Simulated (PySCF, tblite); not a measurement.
# CH₂O₂: bond homolysis

Aim: compute the bond homolysis of CH₂O₂ (`O=CO`).

Programs: tblite 0.8.0 and PySCF 2.14.0, with routines of our own; each step states its level. All values are computed. Atoms count from 0.

## 1. The system as given

5 atoms, charge 0, multiplicity 1; geometry from: start built from the parent or by distance geometry.

## 2. Relaxing the molecule with GFN2-xTB

The job: settings as JSON, then the geometry in Å.

```
{"job": {"kind": "relax", "xc": "GFN2-xTB", "basis": "xTB"}, "charge": 0, "multiplicity": 1}
O     -0.731200     1.149600     0.013600
C     -0.480700    -0.064600    -0.021800
O      0.889800    -0.496000    -0.007400
H     -1.280400    -0.787400    -0.025300
H      1.619600     0.204100     0.006500
```

On the command line:

```
$ OMP_NUM_THREADS=1 python redox_run.py task.json out
```

The driver reads the jobs from task.json and runs them one after another.

The log of the run:

```text
step      E/eV     max force
  0    -306.48883    5.124
  1    -306.68553    5.124
  2    -306.87656    1.524
  3    -306.93623    1.064
  4    -307.01424    0.610
  5    -307.02132    0.298
  6    -307.02395    0.156
  7    -307.02482    0.115
  8    -307.02542    0.066
  9    -307.02563    0.054
 10    -307.02589    0.067
 11    -307.02613    0.062
 12    -307.02625    0.027
 13    -307.02627    0.006
```

The steps of the relaxation:

| step | energy from step 0 (eV) | largest force (eV/Å) |
| --- | --- | --- |
| 0 | 0.0000 | 5.1244 |
| 1 | -0.1967 | 5.1236 |
| 2 | -0.3877 | 1.5236 |
| 3 | -0.4474 | 1.0643 |
| 4 | -0.5254 | 0.6097 |
| 5 | -0.5325 | 0.2978 |
| 6 | -0.5351 | 0.1558 |
| 7 | -0.5360 | 0.1153 |
| 8 | -0.5366 | 0.0661 |
| 9 | -0.5368 | 0.0540 |
| 10 | -0.5371 | 0.0670 |
| 11 | -0.5373 | 0.0617 |
| 12 | -0.5374 | 0.0275 |
| 13 | -0.5374 | 0.0058 |

Close pairs (by a distance rule), those that changed most:

| bond | before (Å) | after (Å) | change (Å) |
| --- | --- | --- | --- |
| C1–O2 | 1.437 | 1.322 | -0.115 |
| O0–C1 | 1.240 | 1.193 | -0.048 |
| O2–H4 | 1.011 | 0.973 | -0.039 |
| C1–H3 | 1.078 | 1.100 | +0.023 |

The next job starts from the end point, and lists it.

## 3. Harmonic vibrations with GFN2-xTB

The job: settings as JSON, then the geometry in Å.

```
{"job": {"kind": "ir", "xc": "GFN2-xTB", "basis": "xTB"}, "charge": 0, "multiplicity": 1}
O     -0.683868     1.156746     0.010068
C     -0.417409    -0.005635    -0.009484
O      0.802699    -0.514964    -0.011544
H     -1.156776    -0.820506    -0.028620
H      1.472598     0.190064     0.005209
```

The log of the run:

```text
mode    cm-1     km/mol
  1     597.8     59.90
  2     700.3    239.16
  3     967.1      0.18
  4    1123.6    208.98
  5    1206.1     71.20
  6    1350.2     45.74
  7    1810.6    510.34
  8    2865.7     80.07
  9    3411.9     26.73
ZPE 83.938  H(298)-E 94.812  G(298)-E 20.724 kJ/mol  S 248.49 J/(mol K)
```

Which atoms move in the most intense modes:

| cm⁻¹ | km/mol | atoms |
| --- | --- | --- |
| 598 | 59.9 | O0 34 %, C1 23 %, H4 22 %, O2 19 % |
| 700 | 239.2 | H4 71 %, O2 13 %, C1 12 % |
| 1124 | 209.0 | O2 44 %, H4 32 % |
| 1206 | 71.2 | C1 45 %, H4 36 %, O2 16 % |
| 1350 | 45.7 | H3 83 % |
| 1811 | 510.3 | C1 59 %, O0 38 % |
| 2866 | 80.1 | H3 93 % |
| 3412 | 26.7 | H4 94 % |

## 4. Optimising the geometry at PBE0-D3(BJ)/def2-SVP

The job: settings as JSON, then the geometry in Å.

```
{"job": {"xc": "PBE0", "basis": "def2-SVP", "d3": "d3bj", "grid": 1, "kind": "geom"}, "charge": 0, "multiplicity": 1}
O     -0.683868     1.156746     0.010068
C     -0.417409    -0.005635    -0.009484
O      0.802699    -0.514964    -0.011544
H     -1.156776    -0.820506    -0.028620
H      1.472598     0.190064     0.005209
```

The log of the run:

```text
step   0  E = -189.41679655  max force = 0.010763
step   1  E = -189.41729794  max force = 0.001440
step   2  E = -189.41730609  max force = 0.000185
optimisation converged
```

It took 2.3 s on 1 thread of Intel Xeon at 2.60GHz, shared host.

Step by step:

| step | energy from step 0 (eV) | largest force component (eV/Å) |
| --- | --- | --- |
| 0 | 0.0000 | 0.5535 |
| 1 | -0.0136 | 0.0740 |
| 2 | -0.0139 | 0.0095 |

Distances of close pairs at the start and the end, largest changes first:

| bond | before (Å) | after (Å) | change (Å) |
| --- | --- | --- | --- |
| C1–H3 | 1.100 | 1.110 | +0.010 |
| C1–O2 | 1.322 | 1.332 | +0.010 |
| O0–C1 | 1.193 | 1.196 | +0.003 |
| O2–H4 | 0.973 | 0.972 | -0.001 |

The next job starts from the end point, and lists it.

| at the end point | value |
| --- | --- |
| point group (found at 0.08 Å tolerance) | Cs |
| rotational constants (GHz, main isotopes) | 77.870, 12.220, 10.562 |
| dipole moment (D) | 1.50 |

## 5. Harmonic vibrations (CH₂O₂): PBE0-D3(BJ)/def2-SVP

The job: settings as JSON, then the geometry in Å.

```
{"job": {"xc": "PBE0", "basis": "def2-SVP", "d3": "d3bj", "grid": 2, "kind": "hessian"}, "charge": 0, "multiplicity": 1}
O     -0.691524     1.141339     0.009501
C     -0.410855    -0.021032    -0.009581
O      0.828073    -0.509771    -0.012286
H     -1.143506    -0.855245    -0.027594
H      1.433291     0.250159     0.004598
```

The log of the run:

```text
coarse grid: 4504 points
cycle   1  E = -189.2375548072  dE =  5.121e-01  |g| = 8.611e-01  |ddm| = 2.297e+00
cycle   2  E = -188.9229001678  dE =  3.147e-01  |g| = 1.541e+00  |ddm| = 1.710e+00
cycle   3  E = -189.3668746372  dE = -4.440e-01  |g| = 2.653e-01  |ddm| = 1.240e+00
cycle   4  E = -189.3796614467  dE = -1.279e-02  |g| = 6.743e-02  |ddm| = 2.150e-01
cycle   5  E = -189.3804809582  dE = -8.195e-04  |g| = 1.157e-02  |ddm| = 4.751e-02
cycle   6  E = -189.3805103255  dE = -2.937e-05  |g| = 2.889e-03  |ddm| = 1.128e-02
cycle   7  E = -189.3805120041  dE = -1.679e-06  |g| = 5.689e-04  |ddm| = 2.598e-03
final grid: 44368 points
cycle   8  E = -189.4172942283  dE = -2.276e-06  |g| = 9.102e-03  |ddm| = 1.401e-02
cycle   9  E = -189.4172628506  dE =  3.138e-05  |g| = 1.581e-02  |ddm| = 1.581e-02
cycle  10  E = -189.4173087905  dE = -4.594e-05  |g| = 1.877e-03  |ddm| = 1.079e-02
cycle  11  E = -189.4173094610  dE = -6.705e-07  |g| = 7.389e-05  |ddm| = 1.247e-03
cycle  12  E = -189.4173094621  dE = -1.093e-09  |g| = 1.673e-05  |ddm| = 7.544e-05
cycle  13  E = -189.4173094622  dE = -6.150e-11  |g| = 5.604e-06  |ddm| = 2.215e-05
converged SCF energy = -189.4173094622

mode    cm-1
  1     644.1
  2     714.2
  3    1067.4
  4    1178.4
  5    1331.1
  6    1412.1
  7    1907.8
  8    3070.6
  9    3783.3
ZPE 90.372  H(298)-E 101.098  G(298)-E 27.178 kJ/mol  S 247.93 J/(mol K)
```

It took 12 s on 1 thread of Intel Xeon at 2.60GHz, shared host.

Zero-point energy 90.37 kJ/mol (xTB gave 83.94).

## 6. Single point (CH₂O₂): B3LYP-D3(BJ)/def2-TZVP

Geometry: PBE0-D3(BJ)/def2-SVP.

The job: settings as JSON, then the geometry in Å.

```
{"job": {"kind": "sp", "xc": "B3LYP", "basis": "def2-TZVP", "d3": "d3bj", "grid": 2}, "charge": 0, "multiplicity": 1}
O     -0.691524     1.141339     0.009501
C     -0.410855    -0.021032    -0.009581
O      0.828073    -0.509771    -0.012286
H     -1.143506    -0.855245    -0.027594
H      1.433291     0.250159     0.004598
```

The log of the run:

```text
coarse grid: 4504 points
cycle   1  E = -189.6917111352  dE =  5.426e-01  |g| = 9.546e-01  |ddm| = 1.725e+00
cycle   2  E = -189.2261592808  dE =  4.656e-01  |g| = 1.840e+00  |ddm| = 1.722e+00
cycle   3  E = -189.8327111747  dE = -6.066e-01  |g| = 3.327e-01  |ddm| = 1.363e+00
cycle   4  E = -189.8513763585  dE = -1.867e-02  |g| = 9.493e-02  |ddm| = 2.011e-01
cycle   5  E = -189.8528123482  dE = -1.436e-03  |g| = 1.710e-02  |ddm| = 4.717e-02
cycle   6  E = -189.8528723671  dE = -6.002e-05  |g| = 4.452e-03  |ddm| = 1.228e-02
cycle   7  E = -189.8528763339  dE = -3.967e-06  |g| = 7.913e-04  |ddm| = 3.608e-03
final grid: 44368 points
cycle   8  E = -189.8515078421  dE = -2.330e-05  |g| = 4.408e-03  |ddm| = 2.385e-02
cycle   9  E = -189.8514963106  dE =  1.153e-05  |g| = 9.158e-03  |ddm| = 5.949e-03
cycle  10  E = -189.8515111942  dE = -1.488e-05  |g| = 9.009e-04  |ddm| = 4.633e-03
cycle  11  E = -189.8515113474  dE = -1.532e-07  |g| = 2.125e-04  |ddm| = 6.911e-04
cycle  12  E = -189.8515113541  dE = -6.766e-09  |g| = 1.059e-04  |ddm| = 1.271e-04
cycle  13  E = -189.8515113559  dE = -1.796e-09  |g| = 1.551e-05  |ddm| = 5.782e-05
converged SCF energy = -189.8515113559
```

Run time: 1.6 s. Hardware: 1 thread of Intel Xeon at 2.60GHz, shared host.

## 7. Geometry optimisation with GFN2-xTB

This step treats HO radical, labelled `[OH]` (the label fixes atoms and charge, not where charge and spin sit).

The job: settings as JSON, then the geometry in Å.

```
{"job": {"kind": "relax", "xc": "GFN2-xTB", "basis": "xTB"}, "charge": 0, "multiplicity": 2}
O      0.844300    -0.515900    -0.017600
H      1.422600     0.258800    -0.018400
```

The log of the run:

```text
step      E/eV     max force
  0    -120.50197    0.149
  1    -120.50220    0.039
  2    -120.50222    0.000
```

Along the way:

| step | energy from step 0 (eV) | largest force (eV/Å) |
| --- | --- | --- |
| 0 | 0.0000 | 0.1486 |
| 1 | -0.0002 | 0.0386 |
| 2 | -0.0002 | 0.0000 |

The bond:

| bond | before (Å) | after (Å) | change (Å) |
| --- | --- | --- | --- |
| O0–H1 | 0.967 | 0.963 | -0.003 |

The end geometry stands in the next job.

## 8. Harmonic vibrations with GFN2-xTB

The job: settings as JSON, then the geometry in Å.

```
{"job": {"kind": "ir", "xc": "GFN2-xTB", "basis": "xTB"}, "charge": 0, "multiplicity": 2}
O      0.845326    -0.514536    -0.017569
H      1.421552     0.257461    -0.018416
```

The log of the run:

```text
mode    cm-1     km/mol
  1    3576.3     39.28
ZPE 21.391  H(298)-E 30.067  G(298)-E -24.742 kJ/mol  S 183.83 J/(mol K)
```

Which atoms move in the most intense modes:

| cm⁻¹ | km/mol | atoms |
| --- | --- | --- |
| 3576 | 39.3 | H1 94 % |

## 9. Geometry optimisation at PBE0-D3(BJ)/def2-SVP

This step treats HO radical, labelled `[OH]` (the label fixes atoms and charge, not where charge and spin sit).

The job: settings as JSON, then the geometry in Å.

```
{"job": {"xc": "PBE0", "basis": "def2-SVP", "d3": "d3bj", "grid": 1, "kind": "geom"}, "charge": 0, "multiplicity": 2}
O      0.845326    -0.514536    -0.017569
H      1.421552     0.257461    -0.018416
```

The log of the run:

```text
step   0  E = -75.58765126  max force = 0.010532
step   1  E = -75.58780992  max force = 0.001460
step   2  E = -75.58781537  max force = 0.000203
optimisation converged
```

Wall time 0.42 s (1 thread of Intel Xeon at 2.60GHz, shared host).

Step by step:

| step | energy from step 0 (eV) | largest force component (eV/Å) |
| --- | --- | --- |
| 0 | 0.0000 | 0.5416 |
| 1 | -0.0043 | 0.0751 |
| 2 | -0.0045 | 0.0104 |

The bond:

| bond | before (Å) | after (Å) | change (Å) |
| --- | --- | --- | --- |
| O0–H1 | 0.963 | 0.977 | +0.013 |

The next job starts from the end point, and lists it.

| at the end point | value |
| --- | --- |
| point group (found at 0.08 Å tolerance) | Cinfv |
| rotational constants (GHz, main isotopes) | 559.0, 559.0 |
| dipole moment (D) | 1.74 |
| ⟨S²⟩ | 0.752 |

## 10. Harmonic vibrations (HO radical): PBE0-D3(BJ)/def2-SVP

The job: settings as JSON, then the geometry in Å.

```
{"job": {"xc": "PBE0", "basis": "def2-SVP", "d3": "d3bj", "grid": 2, "kind": "hessian"}, "charge": 0, "multiplicity": 2}
O      0.848711    -0.525157    -0.017551
H      1.418237     0.268122    -0.018459
```

The log of the run:

```text
coarse grid: 1712 points
cycle   1  E = -75.5505733078  dE = -1.200e-01  |g| = 2.258e-01  |ddm| = 8.831e-01
cycle   2  E = -75.5542973510  dE = -3.724e-03  |g| = 2.136e-01  |ddm| = 3.350e-01
cycle   3  E = -75.5720611880  dE = -1.776e-02  |g| = 1.606e-02  |ddm| = 1.663e-01
cycle   4  E = -75.5721756546  dE = -1.145e-04  |g| = 3.483e-03  |ddm| = 1.289e-02
cycle   5  E = -75.5721830745  dE = -7.420e-06  |g| = 7.058e-04  |ddm| = 3.446e-03
final grid: 16584 points
cycle   6  E = -75.5878088876  dE = -7.465e-06  |g| = 1.641e-03  |ddm| = 5.201e-03
cycle   7  E = -75.5878091526  dE = -2.649e-07  |g| = 1.603e-03  |ddm| = 2.408e-03
cycle   8  E = -75.5878101608  dE = -1.008e-06  |g| = 1.465e-04  |ddm| = 1.174e-03
cycle   9  E = -75.5878101919  dE = -3.114e-08  |g| = 2.612e-05  |ddm| = 3.120e-04
cycle  10  E = -75.5878101930  dE = -1.106e-09  |g| = 5.457e-06  |ddm| = 6.301e-05
cycle  11  E = -75.5878101930  dE = -3.074e-11  |g| = 1.221e-06  |ddm| = 9.643e-06
converged SCF energy = -75.5878101930

mode    cm-1
  1    3751.5
ZPE 22.439  H(298)-E 31.115  G(298)-E -23.761 kJ/mol  S 184.06 J/(mol K)
```

It took 1.3 s on 1 thread of Intel Xeon at 2.60GHz, shared host.

Zero-point energy 22.44 kJ/mol (xTB gave 21.39).

## 11. Single point (HO radical): B3LYP-D3(BJ)/def2-TZVP

Geometry: PBE0-D3(BJ)/def2-SVP.

The job: settings as JSON, then the geometry in Å.

```
{"job": {"kind": "sp", "xc": "B3LYP", "basis": "def2-TZVP", "d3": "d3bj", "grid": 2}, "charge": 0, "multiplicity": 2}
O      0.848711    -0.525157    -0.017551
H      1.418237     0.268122    -0.018459
```

The log of the run:

```text
coarse grid: 1712 points
cycle   1  E = -75.7449017647  dE = -9.576e-02  |g| = 2.433e-01  |ddm| = 6.375e-01
cycle   2  E = -75.7382467058  dE =  6.655e-03  |g| = 2.899e-01  |ddm| = 3.214e-01
cycle   3  E = -75.7682732815  dE = -3.003e-02  |g| = 2.277e-02  |ddm| = 1.731e-01
cycle   4  E = -75.7684574520  dE = -1.842e-04  |g| = 5.000e-03  |ddm| = 1.257e-02
cycle   5  E = -75.7684692461  dE = -1.179e-05  |g| = 7.867e-04  |ddm| = 3.640e-03
cycle   6  E = -75.7684699541  dE = -7.080e-07  |g| = 2.016e-04  |ddm| = 1.049e-03
final grid: 16584 points
cycle   7  E = -75.7683939962  dE = -1.011e-05  |g| = 7.099e-04  |ddm| = 2.631e-03
cycle   8  E = -75.7683940890  dE = -9.273e-08  |g| = 5.583e-04  |ddm| = 6.160e-04
cycle   9  E = -75.7683941885  dE = -9.951e-08  |g| = 1.882e-04  |ddm| = 3.717e-04
cycle  10  E = -75.7683942027  dE = -1.420e-08  |g| = 2.927e-05  |ddm| = 1.144e-04
cycle  11  E = -75.7683942036  dE = -9.357e-10  |g| = 8.305e-06  |ddm| = 4.174e-05
converged SCF energy = -75.7683942036
```

Wall time 0.32 s (1 thread of Intel Xeon at 2.60GHz, shared host).

## 12. Geometry optimisation with GFN2-xTB

This step treats CHO₂ radical, labelled `O=[C]O` (the label fixes atoms and charge, not where charge and spin sit).

The job: settings as JSON, then the geometry in Å.

```
{"job": {"kind": "relax", "xc": "GFN2-xTB", "basis": "xTB"}, "charge": 0, "multiplicity": 2}
O     -0.675300     1.135200     0.004200
C     -0.421600    -0.012400    -0.032600
O      0.845500    -0.517400    -0.009100
H      1.430800     0.264800    -0.016000
```

The log of the run:

```text
step      E/eV     max force
  0    -290.82145    2.864
  1    -290.89773    2.266
  2    -290.93436    0.842
  3    -290.94966    0.683
  4    -290.97773    0.537
  5    -291.00265    0.687
  6    -291.01200    0.401
  7    -291.01503    0.118
  8    -291.01555    0.089
  9    -291.01584    0.059
 10    -291.01595    0.038
 11    -291.01603    0.038
 12    -291.01606    0.019
 13    -291.01607    0.004
```

Along the way:

| step | energy from step 0 (eV) | largest force (eV/Å) |
| --- | --- | --- |
| 0 | 0.0000 | 2.8635 |
| 1 | -0.0763 | 2.2658 |
| 2 | -0.1129 | 0.8419 |
| 3 | -0.1282 | 0.6835 |
| 4 | -0.1563 | 0.5371 |
| 5 | -0.1812 | 0.6873 |
| 6 | -0.1905 | 0.4008 |
| 7 | -0.1936 | 0.1182 |
| 8 | -0.1941 | 0.0890 |
| 9 | -0.1944 | 0.0586 |
| 10 | -0.1945 | 0.0376 |
| 11 | -0.1946 | 0.0379 |
| 12 | -0.1946 | 0.0194 |
| 13 | -0.1946 | 0.0042 |

Distances of close pairs at the start and the end, largest changes first:

| bond | before (Å) | after (Å) | change (Å) |
| --- | --- | --- | --- |
| C1–O2 | 1.364 | 1.288 | -0.076 |
| O0–C1 | 1.176 | 1.194 | +0.018 |
| O2–H3 | 0.977 | 0.986 | +0.009 |

The end geometry stands in the next job.

## 13. Vibrational analysis with GFN2-xTB

The job: settings as JSON, then the geometry in Å.

```
{"job": {"kind": "ir", "xc": "GFN2-xTB", "basis": "xTB"}, "charge": 0, "multiplicity": 2}
O     -0.810162     1.139026    -0.003351
C     -0.378012     0.026268    -0.018567
O      0.810846    -0.469932    -0.021820
H      1.556781     0.174878    -0.009738
```

The log of the run:

```text
mode    cm-1     km/mol
  1     527.4     47.75
  2     650.5    220.33
  3    1095.4    171.81
  4    1252.3     20.38
  5    1882.8    465.48
  6    3059.0     25.33
ZPE 50.646  H(298)-E 61.557  G(298)-E -13.445 kJ/mol  S 251.56 J/(mol K)
```

Which atoms move in the most intense modes:

| cm⁻¹ | km/mol | atoms |
| --- | --- | --- |
| 527 | 47.8 | C1 34 %, O0 30 %, H3 22 %, O2 14 % |
| 650 | 220.3 | H3 60 %, C1 21 %, O2 15 % |
| 1095 | 171.8 | H3 43 %, O2 42 %, O0 12 % |
| 1252 | 20.4 | C1 42 %, H3 31 %, O2 23 % |
| 1883 | 465.5 | C1 62 %, O0 36 % |
| 3059 | 25.3 | H3 95 % |

## 14. Geometry optimisation at PBE0-D3(BJ)/def2-SVP

This step treats CHO2 radical, labelled `O=[C]O` (the label fixes atoms and charge, not where charge and spin sit).

The job: settings as JSON, then the geometry in Å.

```
{"job": {"xc": "PBE0", "basis": "def2-SVP", "d3": "d3bj", "grid": 1, "kind": "geom"}, "charge": 0, "multiplicity": 2}
O     -0.810162     1.139026    -0.003351
C     -0.378012     0.026268    -0.018567
O      0.810846    -0.469932    -0.021820
H      1.556781     0.174878    -0.009738
```

The log of the run:

```text
step   0  E = -188.75058979  max force = 0.023269
step   1  E = -188.74985153  max force = 0.029963
step   2  E = -188.75228059  max force = 0.009559
step   3  E = -188.75246702  max force = 0.003879
step   4  E = -188.75249020  max force = 0.001653
step   5  E = -188.75249240  max force = 0.000239
optimisation converged
```

Wall time 5.2 s (1 thread of Intel Xeon at 2.60GHz, shared host).

The steps of the relaxation: (the energy doesn't fall at every step)

| step | energy from step 0 (eV) | largest force component (eV/Å) |
| --- | --- | --- |
| 0 | 0.0000 | 1.1965 |
| 1 | 0.0201 | 1.5408 |
| 2 | -0.0460 | 0.4915 |
| 3 | -0.0511 | 0.1995 |
| 4 | -0.0517 | 0.0850 |
| 5 | -0.0518 | 0.0123 |

Close pairs (by a distance rule), those that changed most:

| bond | before (Å) | after (Å) | change (Å) |
| --- | --- | --- | --- |
| C1–O2 | 1.288 | 1.312 | +0.024 |
| O0–C1 | 1.194 | 1.182 | -0.012 |
| O2–H3 | 0.986 | 0.977 | -0.009 |

The next job starts from the end point, and lists it.

| at the end point | value |
| --- | --- |
| point group (found at 0.08 Å tolerance) | Cs |
| rotational constants (GHz, main isotopes) | 143.4, 11.933, 11.016 |
| dipole moment (D) | 2.10 |
| ⟨S²⟩ | 0.753 |

## 15. Harmonic vibrations (CHO2 radical, O=[C]O): PBE0-D3(BJ)/def2-SVP

The job: settings as JSON, then the geometry in Å.

```
{"job": {"xc": "PBE0", "basis": "def2-SVP", "d3": "d3bj", "grid": 2, "kind": "hessian"}, "charge": 0, "multiplicity": 2}
O     -0.232055     1.499443    -0.046783
C     -0.405547     0.330565    -0.019328
O      0.454379    -0.660074     0.008513
H      1.362826    -0.299427     0.004545
```

The log of the run:

```text
coarse grid: 3880 points
cycle   1  E = -188.5893124453  dE =  5.467e-01  |g| = 5.700e-01  |ddm| = 1.699e+00
cycle   2  E = -188.2282403320  dE =  3.611e-01  |g| = 1.121e+00  |ddm| = 1.058e+00
cycle   3  E = -188.7010682474  dE = -4.728e-01  |g| = 1.911e-01  |ddm| = 7.866e-01
cycle   4  E = -188.7143206723  dE = -1.325e-02  |g| = 5.133e-02  |ddm| = 1.534e-01
cycle   5  E = -188.7153100150  dE = -9.893e-04  |g| = 8.942e-03  |ddm| = 4.486e-02
cycle   6  E = -188.7153533330  dE = -4.332e-05  |g| = 2.215e-03  |ddm| = 1.067e-02
cycle   7  E = -188.7153569172  dE = -3.584e-06  |g| = 6.702e-04  |ddm| = 3.762e-03
final grid: 39000 points
cycle   8  E = -188.7524794228  dE = -4.269e-06  |g| = 5.335e-03  |ddm| = 8.804e-03
cycle   9  E = -188.7524548699  dE =  2.455e-05  |g| = 9.700e-03  |ddm| = 9.010e-03
cycle  10  E = -188.7524893920  dE = -3.452e-05  |g| = 1.209e-03  |ddm| = 6.182e-03
cycle  11  E = -188.7524899504  dE = -5.584e-07  |g| = 1.110e-04  |ddm| = 8.154e-04
cycle  12  E = -188.7524899579  dE = -7.547e-09  |g| = 4.422e-05  |ddm| = 1.262e-04
cycle  13  E = -188.7524899597  dE = -1.714e-09  |g| = 1.477e-05  |ddm| = 7.310e-05
cycle  14  E = -188.7524899599  dE = -2.544e-10  |g| = 3.465e-06  |ddm| = 2.952e-05
cycle  15  E = -188.7524899599  dE = -1.722e-11  |g| = 8.461e-07  |ddm| = 7.541e-06
converged SCF energy = -188.7524899599

mode    cm-1
  1     614.9
  2     622.8
  3    1149.9
  4    1311.2
  5    1962.9
  6    3649.0
ZPE 55.691  H(298)-E 66.477  G(298)-E -8.407 kJ/mol  S 251.16 J/(mol K)
```

Run time: 17 s. Hardware: 1 thread of Intel Xeon at 2.60GHz, shared host; peak memory 0.72 GiB.

Zero-point energy 55.69 kJ/mol (xTB gave 50.65).

## 16. Single point (CHO₂ radical, O=[C]O): B3LYP-D3(BJ)/def2-TZVP

Geometry: PBE0-D3(BJ)/def2-SVP.

The job: settings as JSON, then the geometry in Å.

```
{"job": {"kind": "sp", "xc": "B3LYP", "basis": "def2-TZVP", "d3": "d3bj", "grid": 2}, "charge": 0, "multiplicity": 2}
O     -0.232055     1.499443    -0.046783
C     -0.405547     0.330565    -0.019328
O      0.454379    -0.660074     0.008513
H      1.362826    -0.299427     0.004545
```

The log of the run:

```text
coarse grid: 3880 points
cycle   1  E = -189.0402320956  dE =  5.834e-01  |g| = 6.339e-01  |ddm| = 1.355e+00
cycle   2  E = -188.5103413108  dE =  5.299e-01  |g| = 1.345e+00  |ddm| = 9.251e-01
cycle   3  E = -189.1605839323  dE = -6.502e-01  |g| = 2.485e-01  |ddm| = 7.027e-01
cycle   4  E = -189.1817358561  dE = -2.115e-02  |g| = 6.999e-02  |ddm| = 1.464e-01
cycle   5  E = -189.1833100203  dE = -1.574e-03  |g| = 1.535e-02  |ddm| = 5.093e-02
cycle   6  E = -189.1834164517  dE = -1.064e-04  |g| = 3.538e-03  |ddm| = 1.314e-02
cycle   7  E = -189.1834225813  dE = -6.130e-06  |g| = 8.085e-04  |ddm| = 4.595e-03
final grid: 39000 points
cycle   8  E = -189.1827794667  dE = -2.246e-05  |g| = 1.738e-03  |ddm| = 1.383e-02
cycle   9  E = -189.1827767848  dE =  2.682e-06  |g| = 3.213e-03  |ddm| = 2.399e-03
cycle  10  E = -189.1827804258  dE = -3.641e-06  |g| = 6.169e-04  |ddm| = 1.664e-03
cycle  11  E = -189.1827805631  dE = -1.373e-07  |g| = 1.166e-04  |ddm| = 4.299e-04
cycle  12  E = -189.1827805694  dE = -6.296e-09  |g| = 3.431e-05  |ddm| = 1.216e-04
converged SCF energy = -189.1827805694
```

It took 2.1 s on 1 thread of Intel Xeon at 2.60GHz, shared host.

(Part 1 of 3 ends here.)
